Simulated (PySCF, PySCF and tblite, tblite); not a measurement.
# C4H7NS: a path driven as rotation about a bond, and NMR exchange

How fast is rotation about a bond in C4H7NS (`C=CC(=S)NC`), and when do the exchanging lines merge?

Computed with tblite 0.8.0 (tight binding) and PySCF 2.14.0 (DFT, with response routines of our own); each step states its level. Atoms count from 0 throughout.

### Step 1. The starting structure

13 atoms, charge 0, multiplicity 1; geometry from: force field or distance geometry start.

Bonds of the start (Å): C0–C1 1.32, C0–H6 1.09, C0–H7 1.09, C1–C2 1.51, C1–H8 1.10, C2–N4 1.38, C2–S3 1.69, C5–H10 1.09, C5–H11 1.10, C5–H12 1.09, N4–C5 1.45, N4–H9 1.01.

### Step 2. GFN2-xTB relaxation, start minimum

Job settings and geometry (Å):

```
{"job": {"xc": "GFN2-xTB", "basis": "xTB", "kind": "relax"}, "charge": 0, "multiplicity": 1}
C     -2.644000     0.246600    -0.230600
C     -1.460900    -0.059900     0.275700
C     -0.129600     0.190700    -0.382000
S      0.078400     0.923600    -1.895800
N      0.906200    -0.251100     0.419000
C      2.312400    -0.161700     0.077400
H     -2.771300     0.730800    -1.200300
H     -3.555800     0.033200     0.324400
H     -1.424500    -0.544800     1.261200
H      0.691500    -0.675600     1.309500
H      2.511500    -0.723600    -0.839100
H      2.888600    -0.596000     0.904700
H      2.593300     0.888400    -0.041900
```

On the command line:

```console
OMP_NUM_THREADS=1 python ens_run.py task.json out
```

This one command runs the whole study; its stages follow in the order run.

The log of the run:

```text
step      E/eV     max force
  0    -496.74133    1.977
  1    -496.82521    1.237
  2    -496.87799    0.706
  3    -496.89087    0.337
  4    -496.89583    0.241
  5    -496.90007    0.209
  6    -496.90587    0.187
  7    -496.90851    0.119
  8    -496.91156    0.137
  9    -496.91562    0.172
 10    -496.92236    0.309
 11    -496.93033    0.339
 12    -496.93758    0.220
 13    -496.94192    0.139
 14    -496.94469    0.137
 15    -496.94726    0.116
 16    -496.94893    0.083
 17    -496.94997    0.080
 18    -496.95080    0.082
 19    -496.95162    0.072
 20    -496.95226    0.061
 21    -496.95263    0.048
 22    -496.95284    0.045
 23    -496.95302    0.031
 24    -496.95313    0.022
 25    -496.95319    0.014
 26    -496.95321    0.016
 27    -496.95323    0.015
 28    -496.95325    0.010
 29    -496.95326    0.004
 30    -496.95326    0.002
 31    -496.85603    1.405
 32    -496.91458    1.201
 33    -496.94530    0.406
 34    -496.95082    0.252
 35    -496.95258    0.092
 36    -496.95308    0.085
 37    -496.95339    0.051
 38    -496.95354    0.036
 39    -496.95366    0.031
 40    -496.95379    0.040
 41    -496.95391    0.036
 42    -496.95400    0.024
 43    -496.95406    0.018
 44    -496.95410    0.017
 45    -496.95414    0.022
 46    -496.95417    0.020
 47    -496.95420    0.016
 48    -496.95422    0.015
 49    -496.95423    0.011
 50    -496.95424    0.012
 51    -496.95425    0.011
 52    -496.95426    0.010
 53    -496.95427    0.008
 54    -496.95427    0.009
 55    -496.95428    0.011
 56    -496.95430    0.012
 57    -496.95431    0.011
 58    -496.95432    0.007
 59    -496.95432    0.004
 60    -496.95432    0.005
 61    -496.95433    0.005
 62    -496.95433    0.007
 63    -496.95434    0.007
 64    -496.95435    0.006
 65    -496.95435    0.008
 66    -496.95436    0.008
 67    -496.95437    0.006
 68    -496.95437    0.006
 69    -496.95438    0.008
 70    -496.95439    0.010
 71    -496.95440    0.013
 72    -496.95442    0.010
 73    -496.95443    0.011
 74    -496.95444    0.013
 75    -496.95446    0.017
 76    -496.95450    0.025
 77    -496.95457    0.026
 78    -496.95464    0.021
 79    -496.95470    0.023
 80    -496.95475    0.021
 81    -496.95483    0.029
 82    -496.95489    0.048
 83    -496.95503    0.032
 84    -496.95516    0.028
 85    -496.95535    0.041
 86    -496.95550    0.044
 87    -496.95578    0.081
 88    -496.95631    0.060
 89    -496.95671    0.047
 90    -496.95698    0.053
 91    -496.95718    0.052
 92    -496.95767    0.071
 93    -496.95727    0.105
 94    -496.95798    0.050
 95    -496.95804    0.045
 96    -496.95823    0.035
 97    -496.95837    0.026
 98    -496.95849    0.055
 99    -496.95861    0.027
100    -496.95869    0.023
101    -496.95882    0.052
102    -496.95893    0.030
103    -496.95901    0.024
104    -496.95911    0.027
105    -496.95916    0.019
106    -496.95921    0.013
107    -496.95925    0.010
108    -496.95927    0.010
109    -496.95928    0.013
110    -496.95930    0.010
111    -496.95932    0.010
112    -496.95934    0.011
113    -496.95935    0.012
114    -496.95938    0.013
115    -496.95943    0.016
116    -496.95946    0.013
117    -496.95947    0.037
118    -496.95951    0.021
119    -496.95953    0.014
120    -496.95959    0.010
121    -496.95966    0.015
122    -496.95970    0.014
123    -496.95975    0.018
124    -496.95980    0.021
125    -496.95987    0.027
126    -496.95995    0.019
127    -496.96006    0.016
128    -496.96009    0.017
129    -496.96013    0.014
130    -496.96015    0.016
131    -496.96016    0.012
132    -496.96017    0.010
133    -496.96018    0.007
134    -496.96019    0.008
135    -496.96021    0.008
136    -496.96022    0.008
137    -496.96023    0.007
138    -496.96024    0.006
139    -496.96025    0.005
140    -496.96025    0.005
141    -496.96026    0.004
142    -496.96026    0.004
143    -496.96026    0.004
144    -496.96026    0.004
145    -496.96027    0.004
146    -496.96027    0.004
147    -496.96027    0.004
148    -496.96027    0.004
149    -496.96028    0.004
150    -496.96028    0.004
151    -496.96028    0.004
152    -496.96028    0.003
153    -496.96028    0.004
154    -496.96028    0.003
155    -496.96029    0.003
```

Gain 0.219 eV; displacement 0.46 Å root mean square.

### Step 3. Relaxed scan, rotation

Job settings and geometry (Å):

```
{"job": {"xc": "GFN2-xTB", "basis": "xTB", "coordinate": [["t", [1, 2, 4, 5], 0.25], ["t", [1, 2, 4, 9], 0.25], ["t", [3, 2, 4, 5], 0.25], ["t", [3, 2, 4, 9], 0.25]], "kind": "drive"}, "charge": 0, "multiplicity": 1}
C     -2.604719     0.211795    -0.286137
C     -1.457832    -0.021931     0.340354
C     -0.151080     0.101553    -0.294141
S      0.015703     0.548890    -1.874722
N      0.906963    -0.170146     0.489798
C      2.280912    -0.108056     0.072957
H     -2.611694     0.509623    -1.321563
H     -3.554895     0.114630     0.208427
H     -1.450286    -0.322126     1.382517
H      0.733949    -0.438790     1.448117
H      2.305943     0.194650    -0.972922
H      2.757445    -1.085001     0.177321
H      2.829964     0.621224     0.672195
```

The log of the run:

```text
point  coordinate     E/eV
  0    -75.700     -496.91671
  1    -61.200     -496.80659
  2    -46.600     -496.63637
  3    -31.500     -496.44854
  4    -16.000     -496.28160
  5      0.200     -496.22157
  6     16.200     -496.29488
  7     31.700     -496.45942
  8     46.700     -496.64643
  9     61.100     -496.79105
 10     75.500     -496.86660
 11     89.800     -496.86886
```

The highest point is number 5, 16.0 kcal/mol above the first.

### Step 4. Nudged elastic band, leg 1

Changed since step 3:

```diff
@@ -1,2 +1,2 @@
-{"job": {"xc": "GFN2-xTB", "basis": "xTB", "coordinate": [["t", [1, 2, 4, 5], 0.25], ["t", [1, 2, 4, 9], 0.25], ["t", [3, 2, 4, 5], 0.25], ["t", [3, 2, 4, 9], 0.25]], "kind": "drive"}, "charge": 0, "multiplicity": 1}
+{"job": {"xc": "GFN2-xTB", "basis": "xTB", "kind": "neb"}, "charge": 0, "multiplicity": 1}
 C     -2.604719     0.211795    -0.286137
```

The log of the run:

```text
image   E - E0 / eV
  0       0.0000
  1       0.0685
  2       0.4723
  3       0.7377
  4       0.2788
  5       0.1371
  6       0.0486
```

The highest point is number 3, 17.0 kcal/mol above the first.

### Step 5. Saddle search, leg 1

Job settings and geometry (Å):

```
{"job": {"xc": "GFN2-xTB", "basis": "xTB", "kind": "saddle"}, "charge": 0, "multiplicity": 1}
C     -2.485605     0.393108    -0.366529
C     -1.353815     0.204615     0.312219
C     -0.181627    -0.448623    -0.222353
S     -0.107333    -1.075470    -1.736919
N      0.910983    -0.515836     0.677251
C      2.081494     0.218145     0.206765
H     -2.578279     0.071899    -1.391571
H     -3.342695     0.866733     0.079861
H     -1.256031     0.526853     1.340321
H      1.179927    -1.489454     0.807387
H      1.800970     1.259533     0.052055
H      2.482355    -0.179353    -0.734109
H      2.849655     0.167849     0.975624
```

The log of the run:

```text
step      E/eV     max force
  0    -496.22256   0.0383
  1    -496.22179   0.0690
  2    -496.22200   0.0118
  3    -496.22204   0.0024
lowest wavenumbers (cm-1): -216.1 85.4 190.7 221.5 232.1 345.6
```

Point group C1; 1 imaginary mode, 216i cm⁻¹, carried by C5, N4, H9, C1. Steps downhill from it reached both ends.

### Step 6. Saddle search, other pyramid

Job settings and geometry (Å):

```
{"job": {"xc": "GFN2-xTB", "basis": "xTB", "kind": "saddle"}, "charge": 0, "multiplicity": 1}
C     -2.498657     0.368637    -0.367722
C     -1.363893     0.205140     0.312637
C     -0.181756    -0.428957    -0.223164
S     -0.095338    -1.021828    -1.750599
N      0.907982    -0.487589     0.679904
C      0.612768    -1.231307     1.899325
H     -2.589143     0.020261    -1.383961
H     -3.357345     0.849971     0.066176
H     -1.263890     0.551108     1.332408
H      1.185185     0.458090     0.935186
H      0.395644    -2.263707     1.625520
H     -0.242697    -0.828334     2.455208
H      1.495678    -1.212622     2.534545
```

The log of the run:

```text
step      E/eV     max force
  0    -496.03224   0.5698
  1    -496.07917   0.2758
  2    -496.09923   0.1202
  3    -496.10040   0.0848
  4    -496.10048   0.0838
  5    -496.10078   0.0166
  6    -496.10080   0.0000
lowest wavenumbers (cm-1): -217.0 83.9 176.7 218.7 251.4 338.0
```

Point group C1; 1 imaginary mode, 217i cm⁻¹, carried by H9, C5, N4, S3. Steps downhill from it reached both ends.

### Step 7. Shieldings, start: PBE0/pcSseg-1

Job settings and geometry (Å):

```
{"job": {"kind": "nmr", "xc": "PBE0", "basis": "pcSseg-1", "pop": false}, "charge": 0, "multiplicity": 1}
C     -2.604719     0.211795    -0.286137
C     -1.457832    -0.021931     0.340354
C     -0.151080     0.101553    -0.294141
S      0.015703     0.548890    -1.874722
N      0.906963    -0.170146     0.489798
C      2.280912    -0.108056     0.072957
H     -2.611694     0.509623    -1.321563
H     -3.554895     0.114630     0.208427
H     -1.450286    -0.322126     1.382517
H      0.733949    -0.438790     1.448117
H      2.305943     0.194650    -0.972922
H      2.757445    -1.085001     0.177321
H      2.829964     0.621224     0.672195
```

The log of the run:

```text
coarse grid: 11376 points
cycle   1  E = -609.0223718981  dE =  8.290e-01  |g| = 4.352e-01  |ddm| = 3.348e+00
cycle   2  E = -608.8956794937  dE =  1.267e-01  |g| = 8.145e-01  |ddm| = 1.685e+00
cycle   3  E = -609.0807547914  dE = -1.851e-01  |g| = 1.464e-01  |ddm| = 1.164e+00
cycle   4  E = -609.0859548521  dE = -5.200e-03  |g| = 3.571e-02  |ddm| = 1.858e-01
cycle   5  E = -609.0862726208  dE = -3.178e-04  |g| = 9.331e-03  |ddm| = 5.373e-02
cycle   6  E = -609.0862905680  dE = -1.795e-05  |g| = 4.178e-03  |ddm| = 1.018e-02
cycle   7  E = -609.0862951015  dE = -4.534e-06  |g| = 7.298e-04  |ddm| = 4.533e-03
final grid: 105176 points
cycle   8  E = -609.1221049452  dE = -1.817e-05  |g| = 9.858e-03  |ddm| = 2.997e-02
cycle   9  E = -609.1220487240  dE =  5.622e-05  |g| = 1.720e-02  |ddm| = 3.025e-02
cycle  10  E = -609.1221290953  dE = -8.037e-05  |g| = 2.502e-03  |ddm| = 2.269e-02
cycle  11  E = -609.1221306956  dE = -1.600e-06  |g| = 3.797e-04  |ddm| = 2.569e-03
cycle  12  E = -609.1221307326  dE = -3.703e-08  |g| = 1.503e-04  |ddm| = 5.578e-04
cycle  13  E = -609.1221307376  dE = -5.017e-09  |g| = 4.535e-05  |ddm| = 1.508e-04
cycle  14  E = -609.1221307383  dE = -6.075e-10  |g| = 1.568e-05  |ddm| = 8.277e-05
converged SCF energy = -609.1221307383

GIAO shielding tensors (ppm)
atom      isotropic    diamagn.    paramagn.     s11        s22        s33       span
  0 C       44.200     252.557    -208.357    -65.597     28.065    170.133    235.730
  1 C       49.304     256.400    -207.097    -57.167     67.295    137.782    194.949
  2 C      -12.769     255.558    -268.327   -153.873      2.851    112.715    266.588
  3 S      284.475    1058.533    -774.058   -160.668    173.066    841.027   1001.695
  4 N      110.716     327.966    -217.251     -3.488    160.750    174.885    178.372
  5 C      154.800     243.626     -88.826    129.359    151.556    183.485     54.126
  6 H       24.352      31.171      -6.819     21.600     21.772     29.685      8.084
  7 H       25.622      28.149      -2.527     23.894     25.119     27.853      3.959
  8 H       25.756      32.642      -6.886     23.956     24.001     29.310      5.354
  9 H       26.028      35.658      -9.630     19.796     27.298     30.990     11.194
 10 H       25.849      28.548      -2.699     19.722     28.155     29.671      9.949
 11 H       28.918      27.856       1.062     23.776     26.974     36.005     12.229
 12 H       28.920      27.839       1.081     23.771     26.984     36.006     12.235
```

Run time: 10 s. Hardware: 1 thread of Intel Xeon 6975P-C, shared host; peak memory 0.71 GiB.

In short: HOMO -5.99 eV, LUMO -1.65 eV; dipole 4.32 D.

(Part 1 of 2 ends here.)
